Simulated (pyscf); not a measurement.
**Elimination: `[SiH3][O][AsH2]` → `[O]=[AsH]` + `[SiH4]`**

Gas phase, singlet surface, charge 0. Bonds broken: As1–H6, O2–Si3. Bonds formed: Si3–H6. Optimised with ωB97X-D3(BJ)/def2-SVP in PySCF. MP2 and CC: frozen core, UHF for open shells. ΔMP2 is the change of the MP2 total energy from the triple- to the quadruple-zeta basis.

Transition state (Å):

```xyz
8

As     1.3263     0.2104     0.5021
O      0.6340    -1.1166    -0.2324
Si    -1.2604    -0.5009     0.8101
H     -1.5823    -0.0693    -0.5675
H      0.6954     1.4129    -0.2605
H     -0.1593     0.4074     1.5648
H     -1.1097    -1.8887     1.2977
H     -2.3768     0.0920     1.6412
```

One imaginary mode, 384i cm⁻¹; descent along it reached the two sides named.

```csv
bond,change,reactant side (Å),saddle,product side
As1–H6,breaks,1.533,1.837,3.4
O2–Si3,breaks,1.668,2.248,2.9
Si3–H6,forms,3.2,1.615,1.490
```

Electronic energies relative to the reactant's lowest minimum found (eV):

| level | barrier | reaction energy | reverse barrier |
|---|---|---|---|
| ωB97X-D3(BJ)/def2-TZVP | 2.93 | +2.82 | 0.11 |
| PBE/def2-TZVP | 2.58 | +2.36 | 0.22 |
| r²SCAN/def2-TZVP | 2.82 | +2.65 | 0.17 |
| B3LYP-D3(BJ)/def2-TZVP | 2.91 | +2.59 | 0.31 |
| PBE0-D3(BJ)/def2-TZVP | 2.83 | +2.73 | 0.10 |
| M06-2X/def2-TZVP | 3.05 | +2.91 | 0.15 |
| ωB97M-D3(BJ)/def2-TZVP | 2.94 | +2.68 | 0.26 |
| HF/def2-TZVP | 3.59 | +2.91 | 0.67 |
| MP2/def2-QZVPP | 2.94 | +2.57 | 0.37 |
| CCSD/def2-TZVPP | 3.10 | +2.67 | 0.42 |
| CCSD(T)/def2-TZVPP | 2.97 | +2.57 | 0.40 |
| CCSD(T)/def2-TZVPP + ΔMP2(QZVPP) | 2.95 | +2.57 | 0.38 |

With CCSD(T)/def2-TZVPP + ΔMP2(QZVPP) energies and thermal terms (ideal gas, 1 atm, RRHO with modes under 100 cm⁻¹ raised to 100, one conformer, R ln 2 for rigid chiral ones), in eV:

```json
[
 {"T (K)": "298", "ΔH‡": "2.88", "ΔG‡": "2.92", "ΔH": "+2.46", "ΔG": "+2.05"},
 {"T (K)": "600", "ΔH‡": "2.86", "ΔG‡": "2.97", "ΔH": "+2.43", "ΔG": "+1.64"},
 {"T (K)": "900", "ΔH‡": "2.84", "ΔG‡": "3.03", "ΔH": "+2.39", "ΔG": "+1.25"},
 {"T (K)": "1200", "ΔH‡": "2.82", "ΔG‡": "3.09", "ΔH": "+2.35", "ΔG": "+0.88"}
]
```

At the saddle there is also a short As–Si contact that neither side keeps. H₃Si–O–AsH₂ lies 0.46 eV over its isomer HO–SiH₂–AsH₂, and others may lie lower still (electronic energy, ωB97M-D3(BJ)). O=AsH lies 0.32 eV over its isomer HO–As: [triplet], and others may lie lower still (electronic energy, ωB97M-D3(BJ)). One saddle was located; it need not be the lowest between these sides. The CCSD(T) − MP2 part came from the unnamed code, without density fitting, on the same reference. The frozen core leaves the outer d or s,p core shells of the metals and heavy elements correlated in the MP2 and CC values, and def2-TZVPP describes them poorly, which can shift differences by a few kcal/mol. Elements up to Kr have no core potential and no relativistic terms here.
